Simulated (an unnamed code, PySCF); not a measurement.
Species: sum formula BNH3, net charge 0, doublet state. It need not be the lowest isomer of its formula. 
Geometry from a B3LYP-D3(BJ)/def2-TZVP (unnamed code) optimisation:
SMILES: [NH]B
```xyz
5

B     -0.6755     0.1489    -0.0061
N      0.6301    -0.0972     0.0059
H     -1.4467    -0.7808    -0.0183
H     -1.1064     1.2696    -0.0052
H      1.5198    -0.5528     0.0128
```
Charge 0, spin multiplicity 2.


Property: enthalpy of formation at 298 K (from the atomisation energy, B3LYP-D3(BJ)/def2-TZVP harmonic zero-point and thermal terms from PySCF, and the atoms' enthalpies of formation in the G2/97 table, which holds older values for B and Si; no spin-orbit terms, and no core term in the frozen-core levels), in eV. Valence correlation only, unless marked. UHF or UKS for open shells. Spin-orbit coupling is left out. Non-relativistic unless marked X2C. The coupled-cluster limit lacks core correlation, which all-electron functionals hold. Basis-set limits of correlation are two-point, X^-3; Hartree-Fock from the larger set.

```
level                         program  enthalpy of formation at 298 K (eV)
---------------------  --------------  -----------------------------------
HF/6-31G*                     unnamed                                 6.39
BLYP/def2-TZVPD               unnamed                                 1.37
B97M-V/def2-TZVPD             unnamed                                 1.59
PBE0-D3(BJ)/def2-TZVP  unnamed + dftd3                                 1.63
```

Question: What does CCSD(T)/CBS(def2-TZVPPD,def2-QZVPPD) (unnamed code) give?

Answer: 1.94 eV
